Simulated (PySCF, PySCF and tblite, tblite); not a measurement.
# C₃H₈O: conformers and averaged spectra, part 2 of 4

PySCF and tblite. Atoms count from 0.

### 9 Shieldings, conformer 1: WP04/pcSseg-1 in chloroform

What the job is given:

```
{"job": {"xc": "WP04", "basis": "pcSseg-1", "solvent": "chloroform", "kind": "nmr", "pop": true}, "charge": 0, "multiplicity": 1}
C     -1.522011    -0.100121     0.178917
C     -0.107956    -0.376853     0.661237
C      0.932105     0.527559     0.019581
O      2.230062     0.309147     0.502108
H     -2.250260    -0.773782     0.654416
H     -1.827886     0.933352     0.408992
H     -1.609867    -0.234119    -0.911573
H     -0.039694    -0.257831     1.755643
H      0.158037    -1.429709     0.450276
H      0.879671     0.424614    -1.085270
H      0.692075     1.580726     0.241587
H      2.466923    -0.603669     0.307664
```

The log of the run:

```text
coarse grid: 9304 points
cycle   1  E = -198.8003158796  dE =  2.023e-01  |g| = 9.442e-01  |ddm| = 2.847e+00
cycle   2  E = -198.6236803718  dE =  1.766e-01  |g| = 1.345e+00  |ddm| = 1.656e+00
cycle   3  E = -198.9654706358  dE = -3.418e-01  |g| = 1.179e-01  |ddm| = 1.136e+00
cycle   4  E = -198.9676998174  dE = -2.229e-03  |g| = 5.134e-02  |ddm| = 1.062e-01
cycle   5  E = -198.9683380043  dE = -6.382e-04  |g| = 4.835e-03  |ddm| = 3.980e-02
cycle   6  E = -198.9683423694  dE = -4.365e-06  |g| = 1.549e-03  |ddm| = 3.949e-03
final grid: 87808 points
cycle   7  E = -199.0189399451  dE = -4.322e-05  |g| = 8.211e-03  |ddm| = 2.148e-02
cycle   8  E = -199.0189250543  dE =  1.489e-05  |g| = 1.164e-02  |ddm| = 1.354e-02
cycle   9  E = -199.0189556328  dE = -3.058e-05  |g| = 1.046e-03  |ddm| = 8.075e-03
cycle  10  E = -199.0189558214  dE = -1.885e-07  |g| = 1.901e-04  |ddm| = 7.840e-04
cycle  11  E = -199.0189558282  dE = -6.819e-09  |g| = 3.151e-05  |ddm| = 1.318e-04
cycle  12  E = -199.0189558284  dE = -1.778e-10  |g| = 1.453e-05  |ddm| = 2.922e-05
converged SCF energy = -199.0189558284

GIAO shielding tensors (ppm)
atom      isotropic    diamagn.    paramagn.     s11        s22        s33       span
  0 C      159.652     248.161     -88.509    152.386    153.746    172.824     20.438
  1 C      140.509     249.540    -109.031    123.468    140.858    157.201     33.732
  2 C      103.405     246.612    -143.206     70.361     93.610    146.244     75.883
  3 O      285.351     389.903    -104.552    249.622    286.604    319.827     70.205
  4 H       30.483      28.763       1.721     26.669     27.993     36.789     10.119
  5 H       30.769      30.245       0.524     26.946     28.924     36.437      9.491
  6 H       30.777      31.035      -0.258     27.048     28.974     36.311      9.263
  7 H       30.070      30.890      -0.820     26.617     29.428     34.165      7.548
  8 H       30.321      32.200      -1.879     26.735     29.891     34.338      7.604
  9 H       28.097      31.666      -3.570     23.550     29.054     31.687      8.138
 10 H       28.314      30.497      -2.183     24.187     29.252     31.505      7.318
 11 H       30.940      31.759      -0.819     22.603     28.402     41.815     19.212
```

Run time: 8.5 s. Hardware: 1 thread of Arm Neoverse V2, shared host; peak memory 0.55 GiB.

This run: HOMO -8.87 eV, LUMO 0.10 eV; dipole 2.03 D.

Orbitals, density, ELF and potential are computed afterwards from the orbital file.

Frontier orbitals at WP04/pcSseg-1, with the share of their density that lies nearest to each atom:

| orbital | energy (eV) | lies on |
| --- | --- | --- |
| HOMO | -8.87 | O3 62 %; H9 10 %; C1, C2 about 8 % each |
| LUMO | 0.10 | H11 35 %; H8 16 %; H9 12 % |

ELF in a plane through or near 5 of the atoms.

Ten even steps from '0' (0.00) to '9' (1.00):
```
0000000000000000000000000000
0000000000000000000000000000
0000000000000000000000000000
0000000000000000000000000000
0000000000011000000000000000
0000000000344200012210000000
0000022101676400147641000000
0000367633555300368761000000
0001478875133411468751000000
0001378558237856712552100000
0000157447469625942999720000
0000036884025252768999950000
0000025773004534437999950000
0000012430004664104999910000
0000000000002332000475200000
0000000000000110000000000000
0000000000000000000000000000
0000000000000000000000000000
0000000000000000000000000000
0000000000000000000000000000
```
The map spans 10.0 Å across and 7.8 Å up, centred on the molecule. Atoms in the plane (x, y in Å): C0 (1.5, 0.1), C1 (0.1, -0.5), C2 (-1.0, 0.5), O3 (-2.2, 0.0), H4 (2.3, -0.7).

log10 of the density (e/Å³) in the same plane.

Ten even steps from ' ' (-4.0) to '@' (1.5):
```
                                                        
                                                        
                  ............                          
              ....::::::::::..............              
            ..::::--======--::::::::::::::....          
        ..::::----==++++++==------======--::::..        
      ..::--======++******++======++++++==----....      
    ..::==++++******######**++++********++==--::..      
    ..--==++**######%%@@##**++++**####****==--::..      
    ::--==**##%%%%####%%############%%##**++==--::      
    ::--==**##%%@@##**######%%############++++--::..    
    ..--==++**####**++**####@@####**######**++--::..    
    ..::--++******++++++**######******####++++--::..    
      ..::====++++====++********++++++++++++==::::      
        ..::----------==++++++++====--====----....      
            ......::::----====----::::::::::..          
                    ..::::::::::::......                
                    ......::::......                    
                                                        
                                                        
```
The map spans 10.0 Å across and 7.8 Å up, centred on the molecule. Atoms in the plane (x, y in Å): C0 (1.5, 0.1), C1 (0.1, -0.5), C2 (-1.0, 0.5), O3 (-2.2, 0.0), H4 (2.3, -0.7).

On the surface of density 0.002 e/bohr³ the electrostatic potential runs from -1.91 V near O3 to 2.09 V near H11.

### 10 Single-point energy, conformer 1: B3LYP/def2-TZVP in chloroform

Changed since step 9:

```diff
@@ -1,2 +1,2 @@
-{"job": {"xc": "WP04", "basis": "pcSseg-1", "solvent": "chloroform", "kind": "nmr", "pop": true}, "charge": 0, "multiplicity": 1}
+{"job": {"xc": "B3LYP", "basis": "def2-TZVP", "solvent": "chloroform", "kind": "sp"}, "charge": 0, "multiplicity": 1}
 C     -1.522011    -0.100121     0.178917
```

The log of the run:

```text
coarse grid: 9304 points
cycle   1  E = -194.3531619051  dE =  2.171e-01  |g| = 7.001e-01  |ddm| = 2.255e+00
cycle   2  E = -194.2442243243  dE =  1.089e-01  |g| = 1.050e+00  |ddm| = 1.809e+00
cycle   3  E = -194.4458415659  dE = -2.016e-01  |g| = 8.814e-02  |ddm| = 1.361e+00
cycle   4  E = -194.4470517763  dE = -1.210e-03  |g| = 4.190e-02  |ddm| = 8.054e-02
cycle   5  E = -194.4474621213  dE = -4.103e-04  |g| = 4.527e-03  |ddm| = 2.895e-02
cycle   6  E = -194.4474662408  dE = -4.119e-06  |g| = 7.912e-04  |ddm| = 4.416e-03
final grid: 87808 points
cycle   7  E = -194.4421462058  dE = -5.603e-05  |g| = 5.370e-03  |ddm| = 4.612e-02
cycle   8  E = -194.4421423892  dE =  3.817e-06  |g| = 6.581e-03  |ddm| = 8.464e-03
cycle   9  E = -194.4421530396  dE = -1.065e-05  |g| = 5.985e-04  |ddm| = 4.577e-03
cycle  10  E = -194.4421530825  dE = -4.288e-08  |g| = 3.505e-04  |ddm| = 7.086e-04
cycle  11  E = -194.4421531030  dE = -2.048e-08  |g| = 3.717e-05  |ddm| = 3.030e-04
cycle  12  E = -194.4421531032  dE = -2.423e-10  |g| = 1.076e-05  |ddm| = 2.839e-05
converged SCF energy = -194.4421531032
```

Run time: 4.9 s. Hardware: 1 thread of Arm Neoverse V2, shared host; peak memory 0.77 GiB.

In short: HOMO -7.53 eV, LUMO 0.98 eV; dipole 1.98 D.

### 11 Shieldings, conformer 2: WP04/pcSseg-1 in chloroform

What the job is given:

```
{"job": {"xc": "WP04", "basis": "pcSseg-1", "solvent": "chloroform", "kind": "nmr", "pop": false}, "charge": 0, "multiplicity": 1}
C      1.324487     0.406765    -0.249219
C      0.246096    -0.222071     0.617663
C     -1.017665    -0.569323    -0.155129
O     -1.600803     0.538201    -0.790896
H      0.930426     1.291566    -0.770574
H      2.197880     0.714997     0.344654
H      1.673952    -0.298781    -1.020206
H      0.623013    -1.137789     1.105306
H     -0.021420     0.465094     1.442797
H     -0.775856    -1.287107    -0.956990
H     -1.737705    -1.078398     0.517260
H     -1.841208     1.176161    -0.110694
```

The log of the run:

```text
coarse grid: 9304 points
cycle   1  E = -198.7960669347  dE =  2.036e-01  |g| = 9.530e-01  |ddm| = 2.842e+00
cycle   2  E = -198.5938500763  dE =  2.022e-01  |g| = 1.393e+00  |ddm| = 1.677e+00
cycle   3  E = -198.9648571347  dE = -3.710e-01  |g| = 1.195e-01  |ddm| = 1.171e+00
cycle   4  E = -198.9670761678  dE = -2.219e-03  |g| = 5.469e-02  |ddm| = 1.085e-01
cycle   5  E = -198.9677910123  dE = -7.148e-04  |g| = 7.047e-03  |ddm| = 4.262e-02
cycle   6  E = -198.9678013392  dE = -1.033e-05  |g| = 1.201e-03  |ddm| = 5.468e-03
cycle   7  E = -198.9678015892  dE = -2.500e-07  |g| = 5.603e-04  |ddm| = 1.069e-03
final grid: 87808 points
cycle   8  E = -199.0187100391  dE = -4.145e-05  |g| = 8.218e-03  |ddm| = 2.075e-02
cycle   9  E = -199.0186966127  dE =  1.343e-05  |g| = 1.140e-02  |ddm| = 1.312e-02
cycle  10  E = -199.0187258145  dE = -2.920e-05  |g| = 1.013e-03  |ddm| = 7.524e-03
cycle  11  E = -199.0187259892  dE = -1.747e-07  |g| = 2.165e-04  |ddm| = 7.589e-04
cycle  12  E = -199.0187259977  dE = -8.554e-09  |g| = 3.161e-05  |ddm| = 1.573e-04
cycle  13  E = -199.0187259979  dE = -1.734e-10  |g| = 1.246e-05  |ddm| = 2.796e-05
converged SCF energy = -199.0187259979

GIAO shielding tensors (ppm)
atom      isotropic    diamagn.    paramagn.     s11        s22        s33       span
  0 C      158.809     248.147     -89.338    145.457    159.628    171.342     25.885
  1 C      141.302     249.510    -108.208    132.028    137.646    154.232     22.204
  2 C      105.045     244.413    -139.368     77.408     98.095    139.632     62.223
  3 O      293.385     392.441     -99.056    244.372    277.728    358.055    113.682
  4 H       30.139      30.971      -0.832     25.834     29.949     34.635      8.801
  5 H       30.609      29.182       1.427     26.662     28.274     36.891     10.229
  6 H       30.777      30.339       0.438     27.234     28.483     36.614      9.380
  7 H       30.266      30.978      -0.712     26.340     28.706     35.752      9.412
  8 H       30.275      31.896      -1.620     26.632     29.113     35.081      8.450
  9 H       28.386      30.035      -1.649     24.417     28.014     32.728      8.311
 10 H       27.822      29.258      -1.436     23.082     27.726     32.659      9.577
 11 H       31.385      32.432      -1.047     23.246     28.046     42.865     19.619
```

Run time: 5.3 s. Hardware: 1 thread of Arm Neoverse V2, shared host; peak memory 0.56 GiB.

This run: HOMO -8.88 eV, LUMO -0.03 eV; dipole 1.98 D.

### 12 Single-point energy, conformer 2: B3LYP/def2-TZVP in chloroform

Changed since step 11:

```diff
@@ -1,2 +1,2 @@
-{"job": {"xc": "WP04", "basis": "pcSseg-1", "solvent": "chloroform", "kind": "nmr", "pop": false}, "charge": 0, "multiplicity": 1}
+{"job": {"xc": "B3LYP", "basis": "def2-TZVP", "solvent": "chloroform", "kind": "sp"}, "charge": 0, "multiplicity": 1}
 C      1.324487     0.406765    -0.249219
```

The log of the run:

```text
coarse grid: 9304 points
cycle   1  E = -194.3494207942  dE =  2.184e-01  |g| = 7.080e-01  |ddm| = 2.253e+00
cycle   2  E = -194.2277038810  dE =  1.217e-01  |g| = 1.082e+00  |ddm| = 1.575e+00
cycle   3  E = -194.4446422852  dE = -2.169e-01  |g| = 8.690e-02  |ddm| = 1.159e+00
cycle   4  E = -194.4458011999  dE = -1.159e-03  |g| = 4.193e-02  |ddm| = 7.842e-02
cycle   5  E = -194.4462043583  dE = -4.032e-04  |g| = 6.222e-03  |ddm| = 3.037e-02
cycle   6  E = -194.4462127862  dE = -8.428e-06  |g| = 7.235e-04  |ddm| = 6.100e-03
final grid: 87808 points
cycle   7  E = -194.4417438042  dE = -5.032e-05  |g| = 5.714e-03  |ddm| = 4.240e-02
cycle   8  E = -194.4417391821  dE =  4.622e-06  |g| = 7.150e-03  |ddm| = 9.190e-03
cycle   9  E = -194.4417516620  dE = -1.248e-05  |g| = 5.416e-04  |ddm| = 5.014e-03
cycle  10  E = -194.4417516947  dE = -3.273e-08  |g| = 3.273e-04  |ddm| = 5.437e-04
cycle  11  E = -194.4417517125  dE = -1.780e-08  |g| = 4.588e-05  |ddm| = 2.596e-04
cycle  12  E = -194.4417517129  dE = -3.924e-10  |g| = 9.734e-06  |ddm| = 3.637e-05
converged SCF energy = -194.4417517129
```

Wall time 5 s (1 thread of Arm Neoverse V2, shared host); peak memory 0.78 GiB.

This run: HOMO -7.54 eV, LUMO 0.88 eV; dipole 1.96 D.

### 13 Shieldings, conformer 3: WP04/pcSseg-1 in chloroform

What the job is given:

```
{"job": {"xc": "WP04", "basis": "pcSseg-1", "solvent": "chloroform", "kind": "nmr", "pop": false}, "charge": 0, "multiplicity": 1}
C      0.903011     0.889537     0.410090
C      0.588307    -0.457867    -0.221047
C     -0.893058    -0.805790    -0.198149
O     -1.687639     0.093086    -0.926119
H      1.980863     1.108244     0.385737
H      0.400060     1.710320    -0.127242
H      0.580186     0.926923     1.464036
H      0.932284    -0.468210    -1.269191
H      1.142819    -1.256529     0.301107
H     -1.047554    -1.795322    -0.656828
H     -1.236262    -0.889517     0.854966
H     -1.661818     0.944439    -0.478515
```

The log of the run:

```text
coarse grid: 9304 points
cycle   1  E = -198.7971353458  dE =  2.038e-01  |g| = 9.505e-01  |ddm| = 2.845e+00
cycle   2  E = -198.5996264952  dE =  1.975e-01  |g| = 1.384e+00  |ddm| = 1.701e+00
cycle   3  E = -198.9645083062  dE = -3.649e-01  |g| = 1.218e-01  |ddm| = 1.190e+00
cycle   4  E = -198.9668617924  dE = -2.353e-03  |g| = 5.409e-02  |ddm| = 1.100e-01
cycle   5  E = -198.9675624226  dE = -7.006e-04  |g| = 7.307e-03  |ddm| = 4.260e-02
cycle   6  E = -198.9675735838  dE = -1.116e-05  |g| = 1.184e-03  |ddm| = 5.908e-03
cycle   7  E = -198.9675738202  dE = -2.364e-07  |g| = 5.703e-04  |ddm| = 1.085e-03
final grid: 87808 points
cycle   8  E = -199.0183764550  dE = -4.274e-05  |g| = 8.003e-03  |ddm| = 2.054e-02
cycle   9  E = -199.0183638272  dE =  1.263e-05  |g| = 1.108e-02  |ddm| = 1.289e-02
cycle  10  E = -199.0183914739  dE = -2.765e-05  |g| = 1.010e-03  |ddm| = 7.376e-03
cycle  11  E = -199.0183916482  dE = -1.743e-07  |g| = 2.084e-04  |ddm| = 7.669e-04
cycle  12  E = -199.0183916560  dE = -7.827e-09  |g| = 3.301e-05  |ddm| = 1.539e-04
cycle  13  E = -199.0183916562  dE = -2.014e-10  |g| = 1.175e-05  |ddm| = 3.055e-05
converged SCF energy = -199.0183916562

GIAO shielding tensors (ppm)
atom      isotropic    diamagn.    paramagn.     s11        s22        s33       span
  0 C      159.673     249.127     -89.454    145.978    160.413    172.627     26.649
  1 C      142.600     249.176    -106.576    133.599    139.204    154.998     21.398
  2 C      105.144     245.073    -139.929     77.814     98.413    139.204     61.390
  3 O      297.423     392.284     -94.862    278.209    295.779    318.280     40.071
  4 H       30.454      29.253       1.201     26.553     28.016     36.793     10.240
  5 H       30.483      31.643      -1.160     26.426     29.821     35.202      8.776
  6 H       30.891      31.102      -0.211     27.428     28.543     36.702      9.274
  7 H       30.061      31.012      -0.950     26.236     28.801     35.148      8.912
  8 H       30.362      30.964      -0.601     26.187     28.921     35.978      9.792
  9 H       28.054      28.924      -0.870     23.680     27.981     32.502      8.822
 10 H       28.170      30.637      -2.466     23.741     27.874     32.897      9.156
 11 H       30.458      33.257      -2.799     21.242     28.948     41.186     19.944
```

It took 5.3 s on 1 thread of Arm Neoverse V2, shared host; peak memory 0.56 GiB.

Key values: HOMO -8.88 eV, LUMO -0.10 eV; dipole 2.01 D.

### 14 Single-point energy, conformer 3: B3LYP/def2-TZVP in chloroform

Changed since step 13:

```diff
@@ -1,2 +1,2 @@
-{"job": {"xc": "WP04", "basis": "pcSseg-1", "solvent": "chloroform", "kind": "nmr", "pop": false}, "charge": 0, "multiplicity": 1}
+{"job": {"xc": "B3LYP", "basis": "def2-TZVP", "solvent": "chloroform", "kind": "sp"}, "charge": 0, "multiplicity": 1}
 C      0.903011     0.889537     0.410090
```

The log of the run:

```text
coarse grid: 9304 points
cycle   1  E = -194.3501971308  dE =  2.190e-01  |g| = 7.057e-01  |ddm| = 2.257e+00
cycle   2  E = -194.2308184442  dE =  1.194e-01  |g| = 1.077e+00  |ddm| = 1.740e+00
cycle   3  E = -194.4444500458  dE = -2.136e-01  |g| = 8.944e-02  |ddm| = 1.299e+00
cycle   4  E = -194.4457186923  dE = -1.269e-03  |g| = 4.133e-02  |ddm| = 8.106e-02
cycle   5  E = -194.4461105874  dE = -3.919e-04  |g| = 6.672e-03  |ddm| = 3.093e-02
cycle   6  E = -194.4461203999  dE = -9.812e-06  |g| = 6.861e-04  |ddm| = 6.863e-03
final grid: 87808 points
cycle   7  E = -194.4416937665  dE = -5.560e-05  |g| = 5.559e-03  |ddm| = 3.882e-02
cycle   8  E = -194.4416896066  dE =  4.160e-06  |g| = 6.884e-03  |ddm| = 9.021e-03
cycle   9  E = -194.4417011869  dE = -1.158e-05  |g| = 5.479e-04  |ddm| = 4.911e-03
cycle  10  E = -194.4417012207  dE = -3.386e-08  |g| = 3.351e-04  |ddm| = 5.931e-04
cycle  11  E = -194.4417012393  dE = -1.862e-08  |g| = 4.594e-05  |ddm| = 2.897e-04
cycle  12  E = -194.4417012397  dE = -3.907e-10  |g| = 1.013e-05  |ddm| = 3.851e-05
converged SCF energy = -194.4417012397
```

Wall time 5 s (1 thread of Arm Neoverse V2, shared host); peak memory 0.78 GiB.

Key values: HOMO -7.54 eV, LUMO 0.86 eV; dipole 1.95 D.

### 15 Shieldings, conformer 4: WP04/pcSseg-1 in chloroform

What the job is given:

```
{"job": {"xc": "WP04", "basis": "pcSseg-1", "solvent": "chloroform", "kind": "nmr", "pop": false}, "charge": 0, "multiplicity": 1}
C     -1.365632    -0.407849    -0.123317
C     -0.306537     0.387300     0.622791
C      1.034769     0.405527    -0.081681
O      1.514335    -0.911820    -0.171682
H     -1.567804     0.029804    -1.114332
H     -1.028712    -1.442596    -0.278537
H     -2.315850    -0.434407     0.430127
H     -0.635232     1.430246     0.769066
H     -0.157086    -0.038191     1.630026
H      0.911055     0.861324    -1.086983
H      1.736053     1.054797     0.481398
H      2.325237    -0.907513    -0.688201
```

The log of the run:

```text
coarse grid: 9304 points
cycle   1  E = -198.7933645502  dE =  2.127e-01  |g| = 9.614e-01  |ddm| = 2.848e+00
cycle   2  E = -198.5774133990  dE =  2.160e-01  |g| = 1.420e+00  |ddm| = 1.722e+00
cycle   3  E = -198.9658091512  dE = -3.884e-01  |g| = 1.091e-01  |ddm| = 1.193e+00
cycle   4  E = -198.9675216067  dE = -1.712e-03  |g| = 5.462e-02  |ddm| = 9.955e-02
cycle   5  E = -198.9682292730  dE = -7.077e-04  |g| = 6.570e-03  |ddm| = 4.171e-02
cycle   6  E = -198.9682382758  dE = -9.003e-06  |g| = 1.186e-03  |ddm| = 5.073e-03
final grid: 87808 points
cycle   7  E = -199.0180686941  dE = -4.264e-05  |g| = 8.350e-03  |ddm| = 2.297e-02
cycle   8  E = -199.0180545209  dE =  1.417e-05  |g| = 1.165e-02  |ddm| = 1.342e-02
cycle   9  E = -199.0180848077  dE = -3.029e-05  |g| = 8.603e-04  |ddm| = 7.752e-03
cycle  10  E = -199.0180849343  dE = -1.266e-07  |g| = 2.087e-04  |ddm| = 6.766e-04
cycle  11  E = -199.0180849424  dE = -8.098e-09  |g| = 2.561e-05  |ddm| = 1.425e-04
cycle  12  E = -199.0180849425  dE = -1.124e-10  |g| = 1.155e-05  |ddm| = 2.418e-05
converged SCF energy = -199.0180849425

GIAO shielding tensors (ppm)
atom      isotropic    diamagn.    paramagn.     s11        s22        s33       span
  0 C      158.274     247.731     -89.457    144.224    159.163    171.435     27.211
  1 C      143.657     247.829    -104.172    135.076    141.655    154.240     19.163
  2 C      105.079     244.703    -139.624     84.592     92.269    138.376     53.784
  3 O      297.964     392.117     -94.153    252.611    279.648    361.634    109.023
  4 H       30.853      30.385       0.468     27.376     28.606     36.577      9.201
  5 H       30.126      30.483      -0.357     25.724     29.877     34.776      9.052
  6 H       30.610      28.723       1.886     26.678     28.253     36.898     10.221
  7 H       30.351      30.369      -0.018     26.183     28.880     35.990      9.806
  8 H       30.026      30.480      -0.454     26.284     28.725     35.070      8.785
  9 H       28.113      30.824      -2.711     24.236     27.551     32.553      8.318
 10 H       27.813      29.173      -1.359     23.362     27.516     32.561      9.199
 11 H       30.607      30.598       0.009     21.290     26.566     43.966     22.676
```

Run time: 5.2 s. Hardware: 1 thread of Arm Neoverse V2, shared host; peak memory 0.55 GiB.

Key values: HOMO -8.85 eV, LUMO -0.01 eV; dipole 1.89 D.

### 16 Single-point energy, conformer 4: B3LYP/def2-TZVP in chloroform

Changed since step 15:

```diff
@@ -1,2 +1,2 @@
-{"job": {"xc": "WP04", "basis": "pcSseg-1", "solvent": "chloroform", "kind": "nmr", "pop": false}, "charge": 0, "multiplicity": 1}
+{"job": {"xc": "B3LYP", "basis": "def2-TZVP", "solvent": "chloroform", "kind": "sp"}, "charge": 0, "multiplicity": 1}
 C     -1.365632    -0.407849    -0.123317
```

The log of the run:

```text
coarse grid: 9304 points
cycle   1  E = -194.3483893120  dE =  2.253e-01  |g| = 7.147e-01  |ddm| = 2.249e+00
cycle   2  E = -194.2160749933  dE =  1.323e-01  |g| = 1.109e+00  |ddm| = 1.826e+00
cycle   3  E = -194.4458139988  dE = -2.297e-01  |g| = 8.047e-02  |ddm| = 1.351e+00
cycle   4  E = -194.4467415899  dE = -9.276e-04  |g| = 4.220e-02  |ddm| = 7.474e-02
cycle   5  E = -194.4471483826  dE = -4.068e-04  |g| = 5.553e-03  |ddm| = 3.002e-02
cycle   6  E = -194.4471550604  dE = -6.678e-06  |g| = 7.732e-04  |ddm| = 4.082e-03
final grid: 87808 points
cycle   7  E = -194.4414747299  dE = -5.292e-05  |g| = 5.520e-03  |ddm| = 3.951e-02
cycle   8  E = -194.4414704581  dE =  4.272e-06  |g| = 6.878e-03  |ddm| = 8.525e-03
cycle   9  E = -194.4414820733  dE = -1.162e-05  |g| = 3.877e-04  |ddm| = 4.706e-03
cycle  10  E = -194.4414820867  dE = -1.345e-08  |g| = 2.779e-04  |ddm| = 4.448e-04
cycle  11  E = -194.4414820993  dE = -1.260e-08  |g| = 5.028e-05  |ddm| = 2.488e-04
cycle  12  E = -194.4414820998  dE = -4.462e-10  |g| = 9.197e-06  |ddm| = 4.369e-05
converged SCF energy = -194.4414820998
```

It took 4.8 s on 1 thread of Arm Neoverse V2, shared host; peak memory 0.78 GiB.

In short: HOMO -7.50 eV, LUMO 0.90 eV; dipole 1.81 D.

(Continued in part 3 of 4.)
